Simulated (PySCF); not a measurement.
These 2 structures share the formula C4H5FO. Computed with PySCF 2.14.0, PBE0-D3(BJ)/def2-SVP geometry optimisation, gas phase. One conformer each; no zero-point energy, no entropy. No frequencies were run at this level. Point groups hold within 0.08 Å.

Task: Rank from lowest to highest electronic energy at this level (kcal/mol).
A. `[O:1]=[C:2]1[CH2:3][CH:4]([F:5])[CH2:6]1` with O1–C2–C3–C4 -163°, C2–C3–C4–F5 -131°, C3–C4–C6–C2 13°, O1–C2–C6–C4 163°
B. `[CH2:1]=[C:2]([CH:3]=[O:4])[CH2:5][F:6]` with C1–C2–C3–O4 180°, C1–C2–C5–F6 0°

Result: A (0.0), B (6.1).

As drawn, the lower has a four-membered ring, which the higher lacks; the higher has a C=C bond outside aromatic rings, which the lower lacks.

| SMILES | E (Eh) | E rel (kcal/mol) | dipole (D) | point group | A, B, C (MHz) |
| --- | --- | --- | --- | --- | --- |
| O=C1CC(F)C1 | -329.86914 | 0.0 | 1.45 | Cs | 10176, 2445, 2118 |
| C=C(C=O)CF | -329.85947 | 6.1 | 1.94 | Cs | 6507, 2553, 1855 |

Task: How do the relative energies change in single points at PBE0/pcSseg-1 (no added dispersion term) on the same geometries?

Result: 
```json
{"SMILES": "O=C1CC(F)C1", "PBE0-D3(BJ)/def2-SVP (kcal/mol)": "0.0", "PBE0/pcSseg-1 (kcal/mol)": "0.0", "shift": "0.0"}
{"SMILES": "C=C(C=O)CF", "PBE0-D3(BJ)/def2-SVP (kcal/mol)": "6.1", "PBE0/pcSseg-1 (kcal/mol)": "4.5", "shift": "-1.6"}
```

Each column counts from its own lowest isomer. The order is unchanged; the largest shift is 1.6 kcal/mol.

Task: As an exercise, what shares would exp(−E/RT) give at 1000 K from these electronic energies alone (no entropy, no degeneracies)?

Result: RT = 1.987 kcal/mol: O=C1CC(F)C1 95.5 %, C=C(C=O)CF 4.5 %.

Wall-clock times with 11 atoms in the input: PBE0/pcSseg-1 NMR shielding (2 runs), 8.7 to 18 s each; PBE0-D3(BJ)/def2-SVP geometry optimisation (2 runs), 17 to 63 s each. They ran on one thread (processor not recorded). The times give a sense of scale, and aren't a controlled comparison.
